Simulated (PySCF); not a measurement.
Consider `CO[C@H](F)C#N` (C3H4FNO). Coordinates in Å; atoms count from 1 in this order:
```
C    -1.5010   -0.2745    0.0734
O    -0.2510   -0.3202   -0.5803
C     0.7633    0.2645    0.1041
F     0.6249    1.6254    0.1560
C     2.0318   -0.0597   -0.5793
N     3.0392   -0.3199   -1.0800
H    -1.4436   -0.7454    1.0716
H    -1.8568    0.7618    0.1824
H    -2.2060   -0.8377   -0.5494
H     0.8160   -0.0849    1.1567
```

Computed at B3LYP-D3(BJ)/ma-def2-TZVP // PBE0-D3(BJ)/def2-SVP with PySCF (density fitting, grid level 2). Zero-point and thermal terms (298.15 K, 1 bar) come from unscaled GFN2-xTB harmonic frequencies, with soft modes damped to free rotors in the entropy. These were taken at the GFN2-xTB minima.

Task: What are the vertical and the adiabatic ionisation energy for forming the radical cation?

Result: 11.54 eV vertical and 10.92 eV adiabatic, the latter with zero-point energy.

Task: Where does the unpaired spin of the relaxed radical cation sit?

Result: O2 (ether oxygen) 0.63, H (on C1) 0.10, N6 (nitrile nitrogen) 0.08, H (on C1) 0.08 (intrinsic atomic orbital populations).

Task: What oxidation potential follows in dichloromethane (IEF-PCM), given that Fc+/Fc comes at 4.58 V absolute with this functional and basis?

Result: In the gas phase ΔG of oxidation is 10.895 eV, and solvation is -24.4 kJ/mol for the parent and -258.6 kJ/mol for the product, so the absolute potential is 8.47 V, or 3.89 V against Fc+/Fc. Fc+/Fc in dichloromethane, 4.58 V, is B3LYP-D3(BJ)/ma-def2-TZVP on PBE0-D3(BJ)/def2-SVP structures with GFN2-xTB thermal terms (carried over from another solvent by the shift found with PBE0). Benchmark calculations put it near 5.0 V in acetonitrile and DMSO, so it is about 0.4 V low, and the value against it can read up to that much too high. The solvent is electrostatics only, on gas-phase structures; the absolute scale refers to an electron at rest in vacuum.

Task: How far is −ε(HOMO) from the vertical value by ΔSCF?

Result: −ε(HOMO) = 9.06 eV, which is 2.48 eV below the ΔSCF value.

The PySCF run behind this (10 atoms in its input) took 9.5 min of wall time on one thread of Arm Neoverse V2, with a peak memory of 0.73 GiB. The host was shared, so the time is rough.
